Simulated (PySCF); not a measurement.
**One molecule, a ladder of functionals, a line**

Molecule: cyanoketene (N#CC=C=O, C3HNO).

Geometry:
```
atom   x (Å)   y (Å)   z (Å)
  N1   2.206  -0.767  -0.072
  C2   1.164  -0.265   0.020
  C3  -0.101   0.360   0.137
  C4  -1.230  -0.301  -0.104
  O5  -2.218  -0.856  -0.308
  H6  -0.187   1.410   0.432
```

GIAO shieldings (ppm, equivalent atoms averaged) in PySCF on the PBE0-D3(BJ)/def2-SVP geometry, basis pcSseg-2, gas phase, non-relativistic:

| functional | exact exchange (%) | σ(C3) |
| --- | --- | --- |
| BLYP | 0 | 170.4 |
| BP86 | 0 | 173.1 |
| PBE | 0 | 173.6 |
| B3LYP | 20 | 173.4 |
| PBE0 | 25 | 177.0 |
| BHandHLYP | 50 | 177.7 |
| HF | 100 | 185.0 |

Question: Fit each shielding as a line in the percentage of exact exchange.

Answer: σ(C3) = 172.3 + 0.12 x (rms 1.3 ppm). The functionals also differ in their semilocal parts, which the line can't hold; Hartree–Fock has no correlation at all.

Question: What does the line predict for mPW1PW91 (25 %), and what does the run give?

Answer: σ(C3): 175.3 predicted, 176.0 computed ppm.

Timing: 8 timed runs behind this (inputs of 6 atoms) took 5.3 to 16 s of wall time each (median 9.6 s), on one thread of Arm Neoverse V1 (where recorded). Among them: HF/pcSseg-2 NMR shielding, 5.3 s; BLYP/pcSseg-2 NMR shielding, 16 s. Each time covers all that its run computed. Some hosts were shared with other jobs.
